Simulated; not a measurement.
Zinc-blende HgSe, treated with PBE (plane waves, PAW).

A relaxed, unreconstructed slab of the (110) face has 16 atoms, two equal faces of 27.708 Å² each and an energy of -154263.2412 eV. A bulk cell of 4 atoms with the same orientation and in-plane k mesh has -38565.9238 eV. Energies are extrapolated to zero smearing.

Numerical settings: plane-wave cutoff 500 eV, 8×10×1 k mesh (along the axes of the cell as run), Fermi–Dirac smearing 0.05 eV, scalar-relativistic PAW data made under PBE.

Worked out: γ = (E_slab − N E_bulk per atom)/2A = [-154263.2412 − 16 × (-38565.9238/4)]/(2 × 27.708) = 0.0082 eV/Å². With 16.022 J/m² per eV/Å² this is 0.13 J/m², or 0.23 eV per surface cell and face.
